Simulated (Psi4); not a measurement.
# MP12/aug-pcseg-0 (ints tolerance 1e-14) run of AlH (SMILES [AlH])

We compute a single-point energy of AlH. 

Program for the calculation: Psi4 1.11.

3 further runs of the same task are left out: 1 that didn't finish, 2 set aside as unsound or not needed.

### Step 1. The structure to begin with

AlH: 2 atoms, total charge 0, spin state singlet. As SMILES, `[AlH]`. The shape comes from GFN2-xTB, which is rough for such elements, and wasn't checked as a minimum.

Bond lengths: Al1–H2 1.613 Å.

### Step 2. A single-point energy at MP12/aug-pcseg-0 (ints tolerance 1e-14)

Contents of job.json:

```json
{
 "schema_name": "qcschema_input",
 "schema_version": 1,
 "molecule": {
  "schema_name": "qcschema_molecule",
  "schema_version": 2,
  "symbols": ["Al", "H"],
  "geometry": [0.0, 0.0, 0.0, 0.0, 0.0, 3.04901641],
  "molecular_charge": 0,
  "molecular_multiplicity": 1
 },
 "driver": "energy",
 "model": {
  "method": "mp12",
  "basis": "aug-pcseg-0"
 },
 "keywords": {
  "reference": "rhf",
  "scf_type": "direct",
  "freeze_core": true,
  "ints_tolerance": 1e-14
 }
}
```

On the command line:

```
$ psi4 --qcschema job.json -n 1 --memory 1600MB
```

stdout:

```text
[...]
  Running in c2v symmetry.
[...]
  Nuclear repulsion =    4.263670066636342
[...]
  Multiplicity = 1
[...]
  Nalpha       = 7
  Nbeta        = 7
[...]
    Number of basis functions: 20
[...]
   @DF-RHF iter   1:  -242.14296692602147   -5.20214e-01   4.37660e-03 ADIIS/DIIS
[...]
   @RHF iter  14:  -242.14549215980043   -5.96856e-13   4.84552e-09 DIIS
[...]
    Orbital Energies [Eh]
    ---------------------
    Doubly Occupied:
       1A1   -58.442082     2A1    -4.834442     3A1    -3.227278
       1B2    -3.227264     1B1    -3.227264     4A1    -0.507906
       5A1    -0.284021
[...]
  @RHF Final Energy:  -242.14549215980043
[...]
 Multipole Moments:
 ------------------------------------------------------------------------------------
     Multipole            Electronic (a.u.)      Nuclear  (a.u.)        Total (a.u.)
 ------------------------------------------------------------------------------------
 L = 1.  Multiply by 2.5417464519 to convert [e a0] to [Debye]
 Dipole X            :          0.0000000            0.0000000            0.0000000
 Dipole Y            :          0.0000000            0.0000000            0.0000000
 Dipole Z            :         -1.3861065            1.5119950            0.1258885
 Magnitude           :                                                    0.1258885
[...]
   ==> Energetics <==
    SCF energy =         -242.145492159800426
    Total MP energy =    -242.190664393154719
[...]
```

The result, in JSON:

```text
{
 "driver": "energy",
 "model": {
  "method": "mp12",
  "basis": "aug-pcseg-0"
 },
 "success": true,
 "return_result": -242.19066439315472,
 "properties": {
  "calcinfo_nbasis": 20,
  "calcinfo_nmo": 20,
  "calcinfo_nalpha": 7,
  "calcinfo_nbeta": 7,
  "calcinfo_natom": 2,
  "nuclear_repulsion_energy": 4.263670066636342,
  "return_energy": -242.19066439315472,
  "scf_one_electron_energy": -345.317812275832,
  "scf_two_electron_energy": 98.90865004939525,
  "scf_dipole_moment": [0.0, 0.0, 0.12588848155356436],
  "scf_total_energy": -242.14549215980043,
  "scf_iterations": 14,
  "mp2_correlation_energy": -0.028737418634648293,
  "mp2_total_energy": -242.17422957843507
 }
}
```

It took 1.3 s on 1 thread of INTEL XEON PLATINUM 8581C at 2.30GHz (Emerald Rapids), shared host; peak memory 0.19 GiB.

### Step 3. Outcome

Level: MP12/aug-pcseg-0 (ints tolerance 1e-14), 5 core orbitals frozen.

| quantity | value |
| --- | --- |
| total energy | -242.19066 Eh |
| HOMO energy (Hartree–Fock orbitals) | -7.73 eV |
| LUMO energy (Hartree–Fock orbitals) | 0.32 eV |
| HOMO–LUMO gap (Hartree–Fock orbitals) | 8.05 eV |
| correlation energy (5 core orbitals frozen) | -45.2 mEh |
